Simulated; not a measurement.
## Nudged elastic band run: CH$_{7}$AlS

Input file:

```yaml
crystal:
  periodic: [false, false, false]
  atoms:
    - { symbol: Al, position_ang: [0.12462, -0.157023, 0.124901] }
    - { symbol: H, position_ang: [0.236386, -0.872923, 1.550325] }
    - { symbol: C, position_ang: [1.739003, -0.023313, -1.026101] }
    - { symbol: H, position_ang: [1.908681, -0.977057, -1.542231] }
    - { symbol: H, position_ang: [1.638682, 0.743398, -1.801993] }
    - { symbol: H, position_ang: [2.649426, 0.190083, -0.454678] }
    - { symbol: H, position_ang: [-1.330769, -0.015846, -0.518371] }
    - { symbol: S, position_ang: [0.12434, 2.411888, 1.121629] }
    - { symbol: H, position_ang: [1.071739, 2.295955, 2.062599] }
    - { symbol: H, position_ang: [-0.898109, 2.275837, 1.977517] }
basis:
  gaussian: { orbitals: cc-pVDZ }
hamiltonian:
  xc: hf
neb:
  order_check: false
  images: 5
  f_tol: 0.03
  max_iterations: 60
  final_atoms:
    - { symbol: Al, position_ang: [0.02916193, 1.03000238, -0.43675064] }
    - { symbol: H, position_ang: [-0.2679248, -1.11468962, 2.3995677] }
    - { symbol: C, position_ang: [1.71317638, 0.11109648, -0.88416403] }
    - { symbol: H, position_ang: [1.5785387, -0.9745685, -0.9218403] }
    - { symbol: H, position_ang: [2.05675739, 0.42610921, -1.87734401] }
    - { symbol: H, position_ang: [2.5176814, 0.33223611, -0.17678367] }
    - { symbol: H, position_ang: [-1.40493043, 0.52482215, -0.86996673] }
    - { symbol: S, position_ang: [0.02941372, 2.93845688, 0.69473251] }
    - { symbol: H, position_ang: [1.356869, 3.02969323, 0.86849803] }
    - { symbol: H, position_ang: [-0.34474428, -0.43215932, 2.69764816] }
  initial_path:
    images:
      - { positions_ang: [[0.12462, -0.157023, 0.124901], [0.236386, -0.872923, 1.550325], [1.739003, -0.023313, -1.026101], [1.908681, -0.977057, -1.542231], [1.638682, 0.743398, -1.801993], [2.649426, 0.190083, -0.454678], [-1.330769, -0.015846, -0.518371], [0.12434, 2.411888, 1.121629], [1.071739, 2.295955, 2.062599], [-0.898109, 2.275837, 1.977517]] }
      - { positions_ang: [[0.07465268, -0.09115715, 0.07442492], [0.14740895, -0.59670992, 1.66074317], [1.71990063, -0.01307705, -1.02049125], [1.92722958, -0.99937464, -1.43669388], [1.61608788, 0.68358414, -1.85572715], [2.59065349, 0.28785975, -0.43429595], [-1.34476516, 0.03482257, -0.61450301], [0.1483378, 2.41504898, 1.04374099], [0.96335689, 2.32345121, 2.09994916], [-0.57886374, 1.82655112, 1.97645001]] }
      - { positions_ang: [[0.02468536, -0.0252913, 0.02394884], [0.0584319, -0.32049683, 1.77116134], [1.70079826, -0.00284109, -1.0148815], [1.94577816, -1.02169228, -1.33115676], [1.59349376, 0.62377027, -1.9094613], [2.53188098, 0.38563649, -0.41391389], [-1.35876133, 0.08549113, -0.71063503], [0.17233559, 2.41820996, 0.96585298], [0.85497478, 2.35094741, 2.13729931], [-0.25961847, 1.37726523, 1.97538302]] }
      - { positions_ang: [[-0.02528195, 0.04057455, -0.02652724], [-0.03054515, -0.04428375, 1.88157951], [1.68169589, 0.00739486, -1.00927174], [1.96432674, -1.04400993, -1.22561964], [1.57089964, 0.56395641, -1.96319546], [2.47310848, 0.48341324, -0.39353184], [-1.37275749, 0.1361597, -0.80676704], [0.19633339, 2.42137095, 0.88796496], [0.74659267, 2.37844362, 2.17464947], [0.05962679, 0.92797935, 1.97431603]] }
      - { positions_ang: [[-0.00713399, 0.37038383, -0.16326838], [-0.1096717, -0.40108571, 2.05424224], [1.69218939, 0.04196207, -0.96756917], [1.83573073, -1.02086278, -1.12435986], [1.73285222, 0.51800734, -1.93457831], [2.48796612, 0.43302086, -0.32128245], [-1.38348181, 0.26571385, -0.82783361], [0.1406935, 2.59373293, 0.82355415], [0.95001811, 2.59552682, 1.73926565], [-0.07516357, 0.47459979, 2.21542674]] }
      - { positions_ang: [[0.01101397, 0.7001931, -0.30000951], [-0.18879825, -0.75788766, 2.22690497], [1.70268288, 0.07652927, -0.9258666], [1.70713471, -0.99771564, -1.02310008], [1.89480481, 0.47205828, -1.90596116], [2.50282376, 0.38262849, -0.24903306], [-1.39420612, 0.395268, -0.84890017], [0.08505361, 2.7660949, 0.75914333], [1.15344356, 2.81261003, 1.30388184], [-0.20995392, 0.02122023, 2.45653745]] }
      - { positions_ang: [[0.02916193, 1.03000238, -0.43675064], [-0.2679248, -1.11468962, 2.3995677], [1.71317638, 0.11109648, -0.88416403], [1.5785387, -0.9745685, -0.9218403], [2.05675739, 0.42610921, -1.87734401], [2.5176814, 0.33223611, -0.17678367], [-1.40493043, 0.52482215, -0.86996673], [0.02941372, 2.93845688, 0.69473251], [1.356869, 3.02969323, 0.86849803], [-0.34474428, -0.43215932, 2.69764816]] }
```

Run as:

```bash
$ dft run input.yaml --threads 1 --pin off --max-ram 2048MiB --backend cpu --events-out ev --progress --plain --runs-dir out
```

Output, in part (warnings, iteration lines, the closing report on the highest movable image, with atoms numbered from 0):

```
NEB end point (image 0): max|allowed force component| = 1.178e-2 eV/Å (the criterion of neb.relax_end_points is 1.000e-2)
NEB end point (image 6): max|allowed force component| = 1.692e-2 eV/Å (the criterion of neb.relax_end_points is 1.000e-2)
NEB iter   1: max|band force component| = 5.586e0 eV/Å  barrier→ = 2.3995 eV  barrier← = 2.9329 eV  Δτ_max = 0.1976 Å  (231 SCF iters)
NEB iter   2: max|band force component| = 2.345e0 eV/Å  barrier→ = 1.5334 eV  barrier← = 2.0667 eV  Δτ_max = 0.2000 Å  (147 SCF iters)
NEB iter   3: max|band force component| = 1.760e0 eV/Å  barrier→ = 0.8239 eV  barrier← = 1.3573 eV  Δτ_max = 0.2000 Å  (146 SCF iters)
NEB iter   4: max|band force component| = 7.096e-1 eV/Å  barrier→ = 0.6043 eV  barrier← = 1.1377 eV  Δτ_max = 0.1987 Å  (147 SCF iters)
NEB iter   5: max|band force component| = 1.979e0 eV/Å  barrier→ = 0.7158 eV  barrier← = 1.2491 eV  CI = image 3  Δτ_max = 0.2000 Å  (149 SCF iters)
NEB iter   6: max|band force component| = 1.238e0 eV/Å  barrier→ = 0.9807 eV  barrier← = 1.5140 eV  CI = image 3  Δτ_max = 0.2000 Å  (148 SCF iters)
NEB iter   7: max|band force component| = 1.708e0 eV/Å  barrier→ = 1.3406 eV  barrier← = 1.8740 eV  CI = image 3  Δτ_max = 0.0999 Å  (153 SCF iters)
NEB iter   8: max|band force component| = 1.182e0 eV/Å  barrier→ = 1.2419 eV  barrier← = 1.7753 eV  CI = image 3  Δτ_max = 0.1098 Å  (145 SCF iters)
NEB iter   9: max|band force component| = 4.936e-1 eV/Å  barrier→ = 1.1210 eV  barrier← = 1.6544 eV  CI = image 3  Δτ_max = 0.1647 Å  (151 SCF iters)
NEB iter  10: max|band force component| = 4.146e-1 eV/Å  barrier→ = 1.1051 eV  barrier← = 1.6385 eV  CI = image 3  Δτ_max = 0.0458 Å  (152 SCF iters)
NEB iter  11: max|band force component| = 1.873e-1 eV/Å  barrier→ = 1.0908 eV  barrier← = 1.6242 eV  CI = image 3  Δτ_max = 0.0288 Å  (152 SCF iters)
NEB iter  12: max|band force component| = 1.553e-1 eV/Å  barrier→ = 1.0887 eV  barrier← = 1.6220 eV  CI = image 3  Δτ_max = 0.0394 Å  (151 SCF iters)
NEB iter  13: max|band force component| = 6.106e-2 eV/Å  barrier→ = 1.0859 eV  barrier← = 1.6193 eV  CI = image 3  Δτ_max = 0.0298 Å  (152 SCF iters)
NEB iter  14: max|band force component| = 5.645e-2 eV/Å  barrier→ = 1.0847 eV  barrier← = 1.6180 eV  CI = image 3  Δτ_max = 0.0209 Å  (143 SCF iters)
NEB iter  15: max|band force component| = 4.585e-2 eV/Å  barrier→ = 1.0839 eV  barrier← = 1.6173 eV  CI = image 3  Δτ_max = 0.0217 Å  (151 SCF iters)
NEB iter  16: max|band force component| = 1.659e-2 eV/Å  barrier→ = 1.0835 eV  barrier← = 1.6169 eV  CI = image 3  Δτ_max = 0.0000 Å  (317 SCF iters)
Total energy: -18540.38742531 eV, -681.3466707541 hartree
Atom 0 at    -0.040876     0.274975    -0.006645 Å, force     0.010308    -0.008397    -0.010890 eV/Å
Atom 1 at    -0.019604    -0.280544     1.635722 Å, force    -0.001985    -0.001138    -0.002818 eV/Å
Atom 2 at     1.706741     0.060064    -0.890303 Å, force    -0.006149    -0.000635     0.001751 eV/Å
Atom 3 at     1.858511    -0.976958    -1.208827 Å, force    -0.001608    -0.004239    -0.002427 eV/Å
Atom 4 at     1.773617     0.688352    -1.784974 Å, force    -0.002486     0.005323    -0.001328 eV/Å
Atom 5 at     2.539230     0.327046    -0.232250 Å, force     0.004451    -0.001902     0.004263 eV/Å
Atom 6 at    -1.485294     0.041499    -0.599835 Å, force     0.002123     0.001925     0.002811 eV/Å
Atom 7 at    -0.151627     2.366587     1.329585 Å, force    -0.014551     0.002987     0.000957 eV/Å
Atom 8 at     1.172307     2.547761     1.446706 Å, force     0.009269     0.001553    -0.000810 eV/Å
Atom 9 at    -0.089006     0.822218     1.804418 Å, force     0.000627     0.004524     0.008490 eV/Å
Dipole moment:     0.314819    -0.052086     0.033057 e Å
```

It converged. Neighbouring images differ by up to 1.4 eV, so the band resolves the path poorly. A vibrational analysis at the climbing image gives one clearly imaginary mode, 1570i cm⁻¹: a first-order saddle point. The orbitals stay closed-shell, which can raise the energy where a bond breaks towards radicals; this wasn't checked here.

Final band (atoms are numbered from 1 in the order of the input):

```tsv
image	path coordinate (Å)	energy (kcal/mol)	Al1–H2 (Å)	S8–H10 (Å)	Al1–S8 (Å)
0	0.00	0.0	1.60	1.34	2.76
1	0.88	0.3	1.60	1.34	2.76
2	1.76	4.3	1.60	1.34	2.73
3	2.64	25.0	1.73	1.62	2.48
4	3.54	-6.6	2.27	2.55	2.26
5	4.44	-11.8	2.85	3.26	2.22
6	5.34	-12.3	3.57	3.94	2.22
```

Run time: 82 s on 1 thread of Intel(R) Xeon(R) 6975P-C (Granite Rapids), on a shared host, peak memory 0.17 GiB.
